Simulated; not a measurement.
**OSi: active-space calculation in Python**

The task is an active-space calculation, for OSi.

Computed with an electronic-structure code through its Python package. The levels of theory stand in the script.

## Step 1: Starting point

Bond lengths: Si1–O2 1.715 Å.

The script reads osi.xyz:

```xyz
2

Si    0.00000    0.00000    0.00000
O     0.00000    0.00000    1.71500
```

## Step 2: The code

File cas_osi.py:

```python
import dft as az

molecule = az.Crystal.molecule_from_extxyz("osi.xyz")

calc = (
    molecule.calculation()
    .basis(gaussian="def2-SVP")
    .correlation(active_electrons=4, active_orbitals=4)
)
for method in [None, "sc_nevpt2"]:
    data = (calc if method is None else calc.correlation(method)).run(threads=1, pin="off").report
    space = data["configurations"]
    state = space["states"][0]
    print(method or "casscf", f"total {data['free_energy_ev'] / 27.211386246:.6f} Ha, active-space state {state['energy']['hartree']:.6f} Ha, mean field {data['reference_energy_ev'] / 27.211386246:.6f} Ha")
    print("  determinants", state["n_determinants"], " natural occupations", [round(n, 3) for n in space["natural_occupations"]])
print("effectively unpaired electrons, sum of min(n, 2 - n):", round(sum(min(n, 2 - n) for n in space["natural_occupations"]), 3))
```

## Step 3: What the engine is handed

The engine receives this input (first run):

```yaml
crystal:
  periodic: [false, false, false]
  atoms:
    - { symbol: Si, position_ang: [0.0, 0.0, 0.0] }
    - { symbol: O, position_ang: [0.0, 0.0, 1.715] }
basis:
  gaussian:
    orbitals: def2-SVP
correlation:
  active_space:
    window:
      electrons: 4
      orbitals: 4
```

## Step 4: Launch

The run is started by

```
$ python cas_osi.py
```

Output:

```text
casscf total -363.671884 Ha, active-space state -363.671884 Ha, mean field -363.589659 Ha
  determinants 36  natural occupations [1.925, 1.925, 0.075, 0.075]
sc_nevpt2 total -363.871901 Ha, active-space state -363.671882 Ha, mean field -363.589659 Ha
  determinants 20  natural occupations [1.925, 1.925, 0.075, 0.075]
effectively unpaired electrons, sum of min(n, 2 - n): 0.302
```

Wall time 0.8 s (1 thread of Arm Neoverse V2, shared host); peak memory 0.13 GiB.

## Step 5: What changed from run to run

The engine's inputs for the other runs:

Run 2, against run 1:

```diff
@@ -9,0 +10 @@
+  method: sc_nevpt2
```

## Step 6: The engine's runs

The 2 runs, in the order started:

```tsv
run	method	energy (eV)	SCF cycles	CPU time (s)
1	not set	-9896.0161	11	0.2
2	sc_nevpt2	-9901.4588	12	0.22
```

## Step 7: Summary of results

| quantity | value |
| --- | --- |
| natural occupations | 1.925, 1.925, 0.075, 0.075 |
| runs compared | 2 |

In words: The natural occupations stay near whole numbers, so one determinant describes the state well. Both runs converged (11 to 12 cycles). The geometry is a force-field or estimated start, not a minimum of this method, and the basis set is short of its limit. The active space starts as a window about the frontier orbitals and is then optimised, not chosen by chemistry. The spin state was assumed, and another may lie lower.
